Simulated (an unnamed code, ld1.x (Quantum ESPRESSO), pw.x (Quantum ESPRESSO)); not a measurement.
## From atom to crystal: TM potential for Ra

* Element: Ra
* Generator: ld1.x (Quantum ESPRESSO) 7.5
* Type: norm-conserving Troullier–Martins (Kleinman–Bylander form)
* Functional: PBE
* Relativity: scalar-relativistic
* Frozen core: [Rn]
* Valence charge: 2
* Reference configuration: 6d0 7s2 7p0
* Partial waves: 7s (bound): rc 4.20 bohr; 7p (bound, empty): rc 4.20 bohr; 6d (bound, empty): rc 3.80 bohr
* Local potential: all-electron potential smoothed inside 3.90 bohr (lloc = -1)
* Core correction: Bessel-smoothed model core inside 2.45 bohr

Crystal test: fcc Ra in pw.x 7.5, no spin, 9³ k-points, Fermi–Dirac smearing 0.01 Ry, cutoffs 50/200 Ry. The reference is all-electron LAPW (unnamed code) with the same functional, mesh and smearing; V0 and B0 come from Birch–Murnaghan fits to the pressures at five volumes. Errors are pseudo minus all-electron; Δ is the rms difference of the E(V) curves that follow from these fits, minima aligned, over ±6 % about the mean V0. Mesh and smearing are coarse, so the numbers serve the comparison and aren't converged zero-temperature values; the lattice is a test structure that the element need not adopt.

| V (Å³/atom) | P all-electron (GPa) | P pseudo (GPa) |
| --- | --- | --- |
| 64.820 | 0.85 | 0.73 |
| 66.526 | 0.60 | 0.48 |
| 68.232 | 0.38 | 0.25 |
| 69.938 | 0.19 | 0.04 |
| 71.644 | 0.01 | -0.14 |

The all-electron pressure does not pass through zero within these volumes, so pressures are compared.

Pseudopotential: mean pressure error (GPa): -0.13. This is a poor potential for the solid. Note: ghost state, extra bound levels that the all-electron valence spectrum of the same l lacks: s at -0.21 eV. A true bound ghost makes a file unfit for plane-wave use. The logarithmic derivative shows an extra or strongly shifted pseudo pole above the reference energy (s near -0.02 Ry, p near 0.27 Ry).

**Question.** At the middle volume, how do free energy and pressure move when the wave cutoff is lowered (ecutrho kept at four times it)?

**Answer.**

| cutoff (Ry) | shift of F (meV/atom) | shift of P (GPa) |
| --- | --- | --- |
| 22 | +0.2 | -0.00 |
| 30 | +0.0 | +0.00 |
| 40 | +0.0 | +0.00 |

Input at the middle volume:

```
&control
  calculation='scf', prefix='x', pseudo_dir='./', outdir='./tmp', tstress=.true., disk_io='none'
/
&system
  ibrav=0, nat=1, ntyp=1, ecutwfc=50, ecutrho=200, nbnd=8,
  occupations='smearing', smearing='fd', degauss=0.01
/
&electrons
  conv_thr=1e-09, mixing_beta=0.4, electron_maxstep=70
/
ATOMIC_SPECIES
Ra 1.0 Ra.UPF
CELL_PARAMETERS angstrom
  0.00000000 3.24329188 3.24329188
  3.24329188 0.00000000 3.24329188
  3.24329188 3.24329188 0.00000000
ATOMIC_POSITIONS crystal
Ra 0.0000 0.0000 0.0000
K_POINTS automatic
9 9 9 0 0 0
```

```bash
pw.x < Ra.scf.in > Ra.scf.out
```

Lines of the output:

```
Message from routine setup:
     using ibrav=0 with symmetry is DISCOURAGED, use correct ibrav instead
     lattice parameter (alat)  =       8.6676  a.u.
     unit-cell volume          =     460.4524 (a.u.)^3
     number of electrons       =         2.00
     number of Kohn-Sham states=            8
     kinetic-energy cutoff     =      50.0000  Ry
     charge density cutoff     =     200.0000  Ry
     scf convergence threshold =      1.0E-09
     Exchange-correlation= PBE
     number of k points=    35  Fermi-Dirac smearing, width (Ry)=  0.0100
     iteration #  1     ecut=    50.00 Ry     beta= 0.40
     total energy              =     -14.93381216 Ry
     estimated scf accuracy    <       0.00055657 Ry
     iteration #  2     ecut=    50.00 Ry     beta= 0.40
     total energy              =     -14.93389282 Ry
     estimated scf accuracy    <       0.00020107 Ry
     iteration #  3     ecut=    50.00 Ry     beta= 0.40
     total energy              =     -14.93389996 Ry
     estimated scf accuracy    <       0.00000065 Ry
     iteration #  4     ecut=    50.00 Ry     beta= 0.40
     total energy              =     -14.93390024 Ry
     estimated scf accuracy    <       0.00000120 Ry
     iteration #  5     ecut=    50.00 Ry     beta= 0.40
     the Fermi energy is     1.7936 ev
!    total energy              =     -14.93390027 Ry
     estimated scf accuracy    <          5.5E-10 Ry
     smearing contrib. (-TS)   =      -0.00587063 Ry
     The total energy is F=E-TS. E is the sum of the following terms:
     one-electron contribution =       1.09685673 Ry
     hartree contribution      =       0.00616042 Ry
     xc contribution           =     -14.53490975 Ry
     ewald contribution        =      -1.49613704 Ry
     convergence has been achieved in   5 iterations
          total   stress  (Ry/bohr**3)                   (kbar)     P=        2.50
     Message from routine punch:
     Nothing written, as per user request (disk_io='none')
```

The run at the middle volume (35 k-points, 5 iterations) took about 6.2 s on one core of a shared host (Neoverse-V2, 96 threads, 742 GiB, load 64).
